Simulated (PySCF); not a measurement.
# C4H7F: NMR shifts, electronic excitations and K edges in gas and solvents

Aim: compute the NMR shifts, electronic excitations and K edges of C4H7F (`C/C=C(/C)F`), and see what a dielectric continuum does where one was used.

Computed with PySCF 2.14.0, with density-fitted response routines of our own, on a single molecule, in the gas phase or a continuum. Atoms are numbered from 0 throughout.

## Step 1: The starting structure

12 atoms, charge 0, multiplicity 1; geometry from: GFN2-xTB.

Bonds of the start (Å): C0–C1 1.49, C1–C2 1.32, C2–C3 1.49, C2–F4 1.36, C0–H5 1.09, C0–H6 1.09, C0–H7 1.09, C1–H8 1.08, C3–H9 1.09, C3–H10 1.08, C3–H11 1.09.

## Step 2: Relaxing the molecule at PBE0-D3(BJ)/def2-SVP

Job settings and geometry (Å):

```
{"job": {"xc": "PBE0", "basis": "def2-SVP", "d3": "d3bj", "grid": 1, "kind": "geom"}, "charge": 0, "multiplicity": 1}
C      1.941185     0.125964     0.250157
C      0.553190    -0.413825     0.147744
C     -0.536182     0.310643    -0.049540
C     -1.945744    -0.160427    -0.160863
F     -0.434159     1.662335    -0.175746
H      1.945389     1.206421     0.137092
H      2.372084    -0.130627     1.217670
H      2.571886    -0.313733    -0.522124
H      0.440484    -1.482790     0.244547
H     -2.555199     0.307236     0.612128
H     -1.994174    -1.239032    -0.054892
H     -2.357563     0.127147    -1.128069
```

Command:

```
OMP_NUM_THREADS=1 python probes_run.py task.json out
```

The driver reads the jobs from task.json and runs them one after another.

Output:

```text
step   0  E = -255.99279782  max force = 0.013436
step   1  E = -255.99389313  max force = 0.002310
step   2  E = -255.99395020  max force = 0.001074
step   3  E = -255.99398040  max force = 0.000673
step   4  E = -255.99399399  max force = 0.000558
step   5  E = -255.99401403  max force = 0.000494
step   6  E = -255.99402041  max force = 0.000437
optimisation converged
```

Wall time 58 s (1 thread, shared host).

Along the way:

```csv
step,energy from step 0 (eV),largest force component (eV/Å)
0,0.0000,0.6909
1,-0.0298,0.1188
2,-0.0314,0.0552
3,-0.0322,0.0346
4,-0.0325,0.0287
5,-0.0331,0.0254
6,-0.0333,0.0225
```

Distances of close pairs at the start and the end, largest changes first:

```csv
bond,before (Å),after (Å),change (Å)
C2–F4,1.361,1.346,-0.016
C1–H8,1.079,1.094,+0.015
C0–H7,1.090,1.103,+0.013
C0–H6,1.090,1.102,+0.013
C3–H11,1.090,1.102,+0.012
C3–H10,1.085,1.097,+0.012
C3–H9,1.090,1.102,+0.012
C0–H5,1.086,1.098,+0.012
```

The final coordinates are the input of the step that follows.

```csv
at the end point,value
point group (found at 0.08 Å tolerance),Cs
"rotational constants (GHz, main isotopes)","9.524, 3.630, 2.718"
dipole moment (D),1.32
```

## Step 3: Nuclear shieldings: PBE0/pcSseg-1 in chloroform

Job settings and geometry (Å):

```
{"job": {"kind": "nmr", "xc": "PBE0", "basis": "pcSseg-1", "solvent": "chloroform", "pop": true}, "charge": 0, "multiplicity": 1}
C      1.942815     0.059349     0.227005
C      0.549607    -0.467520     0.158356
C     -0.534726     0.276604    -0.063804
C     -1.949398    -0.163156    -0.157698
F     -0.407004     1.605631    -0.233087
H      1.961276     1.147472     0.078766
H      2.406099    -0.163627     1.202259
H      2.583082    -0.402540    -0.543078
H      0.386901    -1.540813     0.292215
H     -2.562798     0.359274     0.593981
H     -2.035875    -1.245310     0.002017
H     -2.367144     0.085223    -1.147103
```

Level: GIAO PBE0/pcSseg-1 NMR shielding, non-relativistic, IEF-PCM chloroform.

Output:

```text
coarse grid: 9776 points
cycle   1  E = -256.0675907201  dE =  4.313e-01  |g| = 4.905e-01  |ddm| = 2.897e+00
cycle   2  E = -256.0447453672  dE =  2.285e-02  |g| = 6.172e-01  |ddm| = 7.150e-01
cycle   3  E = -256.1146072606  dE = -6.986e-02  |g| = 7.620e-02  |ddm| = 4.071e-01
cycle   4  E = -256.1158754281  dE = -1.268e-03  |g| = 2.676e-02  |ddm| = 7.496e-02
cycle   5  E = -256.1160379800  dE = -1.626e-04  |g| = 7.411e-03  |ddm| = 2.225e-02
cycle   6  E = -256.1160471964  dE = -9.216e-06  |g| = 2.926e-03  |ddm| = 7.654e-03
final grid: 94040 points
cycle   7  E = -256.1518419991  dE = -2.907e-05  |g| = 5.442e-03  |ddm| = 2.442e-02
cycle   8  E = -256.1518392821  dE =  2.717e-06  |g| = 6.449e-03  |ddm| = 8.835e-03
cycle   9  E = -256.1518493585  dE = -1.008e-05  |g| = 1.020e-03  |ddm| = 4.882e-03
cycle  10  E = -256.1518495991  dE = -2.406e-07  |g| = 1.656e-04  |ddm| = 8.015e-04
cycle  11  E = -256.1518496052  dE = -6.101e-09  |g| = 7.356e-05  |ddm| = 1.748e-04
cycle  12  E = -256.1518496060  dE = -8.304e-10  |g| = 1.348e-05  |ddm| = 5.882e-05
converged SCF energy = -256.1518496060

GIAO shielding tensors (ppm)
atom      isotropic    diamagn.    paramagn.     s11        s22        s33       span
  0 C      173.465     246.634     -73.169    157.021    179.223    184.150     27.129
  1 C       77.583     258.752    -181.169    -20.994    104.549    149.195    170.189
  2 C       19.148     251.613    -232.465    -81.757     68.285     70.916    152.674
  3 C      164.681     248.981     -84.300    148.785    156.948    188.311     39.527
  4 F      283.777     477.602    -193.825    178.186    275.850    397.296    219.110
  5 H       29.079      29.714      -0.635     24.506     29.720     33.009      8.503
  6 H       29.789      28.091       1.699     25.384     27.233     36.751     11.367
  7 H       29.782      28.152       1.630     25.372     27.223     36.752     11.380
  8 H       26.548      32.902      -6.354     23.646     26.303     29.696      6.051
  9 H       29.216      27.992       1.223     25.546     27.056     35.046      9.500
 10 H       29.459      29.392       0.068     25.520     28.593     34.265      8.744
 11 H       29.185      28.054       1.131     25.533     26.989     35.033      9.501
```

Wall time 23 s (1 thread, shared host).

The references, computed at this level on geometries of the same kind, shield at (ppm): ¹H TMS 31.25, ¹³C TMS 185.2, ¹⁹F CFCl3 179.6. Their shielding less the atom's gives the shift. The references are single molecules in the same continuum, so shifts against H2O, NH3, PH3, H3PO4 or CFCl3 are not on the usual liquid scales and can be off by tens of ppm. Atoms listed in one row are averaged.

```csv
atoms,environment,σ (ppm),δ (ppm)
C2,fully substituted alkene carbon,19.1,166.0
C1,alkene CH,77.6,107.6
C3,allylic methyl carbon,164.7,20.5
C0,allylic methyl carbon,173.5,11.7
H8,hydrogen on an alkene CH,26.55,4.70
"H9, H10, H11",hydrogen on an allylic methyl carbon,29.29,1.96
"H5, H6, H7",hydrogen on an allylic methyl carbon,29.55,1.70
F4,vinylic fluorine,283.8,-104.2
```

Charges from the same density, by scheme (e):

```csv
atoms,Mulliken,IAO,Hirshfeld,ESP fit
C0,-0.24,-0.42,-0.12,-0.26
C1,-0.34,-0.22,-0.08,-0.30
C2,0.18,0.28,0.08,0.35
C3,-0.25,-0.44,-0.12,-0.76
F4,-0.30,-0.29,-0.09,-0.18
```

Mayer bond orders: C0–C1 1.05, C1–C2 1.79, C2–C3 1.07, C2–F4 0.92.

## Step 4: NMR shieldings: PBE0/pcSseg-1 in water

The job, as its differences from that of step 3:

```diff
@@ -1,2 +1,2 @@
-{"job": {"kind": "nmr", "xc": "PBE0", "basis": "pcSseg-1", "solvent": "chloroform", "pop": true}, "charge": 0, "multiplicity": 1}
+{"job": {"kind": "nmr", "xc": "PBE0", "basis": "pcSseg-1", "solvent": "water", "pop": false}, "charge": 0, "multiplicity": 1}
 C      1.942815     0.059349     0.227005
```

Method: GIAO PBE0/pcSseg-1 NMR shielding, non-relativistic, IEF-PCM water.

Output:

```text
coarse grid: 9776 points
cycle   1  E = -256.0692111779  dE =  4.298e-01  |g| = 4.887e-01  |ddm| = 2.897e+00
cycle   2  E = -256.0474468381  dE =  2.176e-02  |g| = 6.104e-01  |ddm| = 6.994e-01
cycle   3  E = -256.1157368174  dE = -6.829e-02  |g| = 7.370e-02  |ddm| = 3.971e-01
cycle   4  E = -256.1169189087  dE = -1.182e-03  |g| = 2.546e-02  |ddm| = 7.037e-02
cycle   5  E = -256.1170669941  dE = -1.481e-04  |g| = 6.725e-03  |ddm| = 2.064e-02
cycle   6  E = -256.1170744868  dE = -7.493e-06  |g| = 2.829e-03  |ddm| = 6.917e-03
final grid: 94040 points
cycle   7  E = -256.1528630184  dE = -2.916e-05  |g| = 5.479e-03  |ddm| = 2.440e-02
cycle   8  E = -256.1528607447  dE =  2.274e-06  |g| = 6.355e-03  |ddm| = 8.618e-03
cycle   9  E = -256.1528704990  dE = -9.754e-06  |g| = 9.652e-04  |ddm| = 4.656e-03
cycle  10  E = -256.1528707087  dE = -2.097e-07  |g| = 1.588e-04  |ddm| = 7.399e-04
cycle  11  E = -256.1528707143  dE = -5.606e-09  |g| = 7.050e-05  |ddm| = 1.640e-04
cycle  12  E = -256.1528707151  dE = -8.086e-10  |g| = 1.266e-05  |ddm| = 5.685e-05
converged SCF energy = -256.1528707151

GIAO shielding tensors (ppm)
atom      isotropic    diamagn.    paramagn.     s11        s22        s33       span
  0 C      173.678     246.827     -73.149    157.259    179.465    184.309     27.049
  1 C       77.522     258.719    -181.197    -21.134    104.004    149.696    170.830
  2 C       18.975     251.826    -232.852    -81.965     68.583     70.307    152.272
  3 C      164.912     249.001     -84.089    149.019    157.075    188.643     39.624
  4 F      285.770     477.830    -192.060    181.093    278.233    397.983    216.890
  5 H       29.127      29.781      -0.654     24.553     29.783     33.045      8.493
  6 H       29.748      28.065       1.684     25.336     27.169     36.740     11.404
  7 H       29.741      28.126       1.615     25.323     27.159     36.741     11.418
  8 H       26.443      32.806      -6.363     23.515     26.260     29.552      6.037
  9 H       29.198      27.952       1.246     25.510     27.028     35.056      9.546
 10 H       29.369      29.283       0.086     25.398     28.470     34.238      8.840
 11 H       29.165      28.011       1.154     25.495     26.959     35.043      9.548
```

It took 21 s on 1 thread, shared host.

This run: δ C2 166.5, C1 108.0, C3 20.6, C0 11.8, H8 4.80, H9 1.99 ppm (means over like atoms).

## Step 5: TDDFT and polarisability: CAM-B3LYP/def2-SVPD

The job, as its differences from that of step 4:

```diff
@@ -1,2 +1,2 @@
-{"job": {"kind": "nmr", "xc": "PBE0", "basis": "pcSseg-1", "solvent": "water", "pop": false}, "charge": 0, "multiplicity": 1}
+{"job": {"kind": "uv", "xc": "CAM-B3LYP", "basis": "def2-SVPD", "dynamic": true, "nstates": 6, "ntriplets": 0}, "charge": 0, "multiplicity": 1}
 C      1.942815     0.059349     0.227005
```

With the program's defaults for keys left out, this is: TDDFT CAM-B3LYP/def2-SVPD, vertical, gas phase, core orbitals frozen in the response.

Output:

```text
coarse grid: 9776 points
cycle   1  E = -256.0845456941  dE =  5.003e-01  |g| = 4.606e-01  |ddm| = 5.320e+00
cycle   2  E = -256.0814510566  dE =  3.095e-03  |g| = 5.228e-01  |ddm| = 9.550e-01
cycle   3  E = -256.1281201726  dE = -4.667e-02  |g| = 4.892e-02  |ddm| = 5.210e-01
cycle   4  E = -256.1285738919  dE = -4.537e-04  |g| = 1.878e-02  |ddm| = 1.059e-01
cycle   5  E = -256.1286596287  dE = -8.574e-05  |g| = 4.287e-03  |ddm| = 4.080e-02
cycle   6  E = -256.1286636292  dE = -4.001e-06  |g| = 1.449e-03  |ddm| = 9.654e-03
final grid: 94040 points
cycle   7  E = -256.1730496606  dE = -2.474e-05  |g| = 4.993e-03  |ddm| = 7.913e-02
cycle   8  E = -256.1730473470  dE =  2.314e-06  |g| = 6.271e-03  |ddm| = 1.324e-02
cycle   9  E = -256.1730545251  dE = -7.178e-06  |g| = 4.219e-04  |ddm| = 5.873e-03
cycle  10  E = -256.1730545620  dE = -3.695e-08  |g| = 1.151e-04  |ddm| = 8.284e-04
cycle  11  E = -256.1730545655  dE = -3.462e-09  |g| = 2.129e-05  |ddm| = 2.912e-04
cycle  12  E = -256.1730545656  dE = -9.300e-11  |g| = 9.150e-06  |ddm| = 4.001e-05
converged SCF energy = -256.1730545656

Static polarisability (au): isotropic 52.465, principal 40.592 47.683 69.122

Singlet excitations
state   eV       nm        f      main configurations
  1   6.4656    191.8   0.00253   H->L 0.93
  2   7.3507    168.7   0.52577   H->L+1 0.97
  3   7.4181    167.1   0.00381   H->L+2 0.96
  4   7.6978    161.1   0.00333   H->L+3 0.93
  5   8.4906    146.0   0.01549   H->L+4 0.74, H->L+5 0.15
  6   8.7070    142.4   0.02929   H->L+5 0.76, H->L+4 0.17
```

Run time: 43 s. Hardware: 1 thread, shared host.

Frontier orbitals and where they lie:

```csv
orbital,eV,atoms
HOMO−3,-12.42,"C3 25 %, F4 23 %, H10 14 %"
HOMO−2,-11.77,"C0 19 %, F4 18 %, C1 16 %"
HOMO−1,-11.76,"C0 25 %, C1 21 %, F4 12 %"
HOMO,-8.24,"C1 34 %, C2 30 %, F4 11 %"
LUMO,1.34,"C3 20 %, C1 15 %, C2 12 %"
LUMO+1,1.83,"C2 30 %, C1 27 %, C0 8 %"
LUMO+2,1.92,"C0 24 %, C3 16 %, H6 10 %"
```

With each of the 6 states as a Gaussian band of 0.4 eV half-width at 1/e, the curve within the window shown has maxima at 169 nm (ε 22,000), 144 nm (ε 1,700) L/(mol cm). Beyond the last state computed it falls off for lack of states. The curve at chosen wavelengths:

```json
{"nm": "138", "ε (L/mol/cm)": "794"}
{"nm": "141", "ε (L/mol/cm)": "1428"}
{"nm": "144", "ε (L/mol/cm)": "1700"}
{"nm": "147", "ε (L/mol/cm)": "1432"}
{"nm": "150", "ε (L/mol/cm)": "979"}
{"nm": "153", "ε (L/mol/cm)": "976"}
{"nm": "156", "ε (L/mol/cm)": "2267"}
{"nm": "158", "ε (L/mol/cm)": "4318"}
{"nm": "161", "ε (L/mol/cm)": "9422"}
{"nm": "164", "ε (L/mol/cm)": "15758"}
{"nm": "167", "ε (L/mol/cm)": "20505"}
{"nm": "170", "ε (L/mol/cm)": "21245"}
{"nm": "173", "ε (L/mol/cm)": "17924"}
{"nm": "176", "ε (L/mol/cm)": "12574"}
{"nm": "179", "ε (L/mol/cm)": "7482"}
{"nm": "182", "ε (L/mol/cm)": "3857"}
{"nm": "185", "ε (L/mol/cm)": "1772"}
{"nm": "188", "ε (L/mol/cm)": "765"}
{"nm": "191", "ε (L/mol/cm)": "341"}
{"nm": "193", "ε (L/mol/cm)": "216"}
{"nm": "196", "ε (L/mol/cm)": "127"}
{"nm": "199", "ε (L/mol/cm)": "85"}
{"nm": "202", "ε (L/mol/cm)": "57"}
{"nm": "205", "ε (L/mol/cm)": "37"}
{"nm": "208", "ε (L/mol/cm)": "22"}
{"nm": "211", "ε (L/mol/cm)": "13"}
```

Ground-state properties from the same run:

```csv
property,computed
dipole moment (D),1.49
polarisability (Å³),7.77
HOMO–LUMO gap (eV),9.58
−ε(HOMO) (eV),8.24
C6 with itself (au),1167
```

(Part 1 of 2 ends here.)
